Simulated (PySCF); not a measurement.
fumaronitrile, C₄H₂N₂, SMILES N#C/C=C/C#N, point group C2h.

Force field and properties: PBE0/pcSseg-1 (PySCF, grid level 2). Vibrational terms come from second-order perturbation theory with semi-diagonal cubic constants, by steps of ±0.6 along the normal coordinates of each isotopologue. The parent has the commonest isotopes.

Equilibrium geometry (Å):

```csv
atom,x,y,z
N1,-2.9825,-0.1429,0.1043
C2,-1.8578,0.1148,0.0519
C3,-0.4830,0.4631,-0.0154
C4,0.4921,-0.4537,0.0535
C5,1.8669,-0.1054,-0.0138
N6,2.9916,0.1523,-0.0662
H7,-0.2532,1.5216,-0.1267
H8,0.2623,-1.5122,0.1648
```

(1) Give the equilibrium and ground-state rotational constants (MHz) of parent; ²H at 7.

(2) How is the parent's vibrational correction B0 − Be made up?

(3) And its quartic centrifugal distortion constants from the harmonic force field?

(4) Which nuclear quadrupole couplings χaa, χbb, χcc (MHz) does the parent show, at equilibrium and averaged?

A mode lies under 250 cm⁻¹, where this perturbation treatment is rough.

## Answers

(1) 
```csv
species,Ae,Be,Ce,A0,B0,C0,Δ0 (u Å²),harmonic ZPE (cm⁻¹)
parent,47307,1490.1,1444.6,47195,1487.1,1441.2,0.121,10969
²H at 7,38892,1489.8,1434.8,38771,1487,1431.5,0.130,10269
```

Δ0 = Ic − Ia − Ib from the ground-state constants.

(2) 
```json
{"axis": "a", "harmonic": "289", "Coriolis": "-118", "cubic": "-283", "total (MHz)": "-112"}
{"axis": "b", "harmonic": "0.781", "Coriolis": "-0.565", "cubic": "-3.17", "total (MHz)": "-2.95"}
{"axis": "c", "harmonic": "0.464", "Coriolis": "-0.6", "cubic": "-3.24", "total (MHz)": "-3.38"}
```

(3) Asymmetric top, A reduction, Ir representation: ΔJ = 0.096 kHz, ΔJK = -14.1 kHz, ΔK = 1460 kHz, δJ = 0.00671 kHz, δK = 1.22 kHz.

(4) 14N at 1: -4.4, 1.9, 2.5 and -4.4, 1.9, 2.5; 14N at 6: -4.4, 1.9, 2.5 and -4.4, 1.9, 2.5.

The PySCF run behind this (8 atoms in its input) took 14 min (wall time) on one thread of Arm Neoverse V1, with a peak memory of 0.6 GiB. The host was shared with other jobs, which can slow a run.
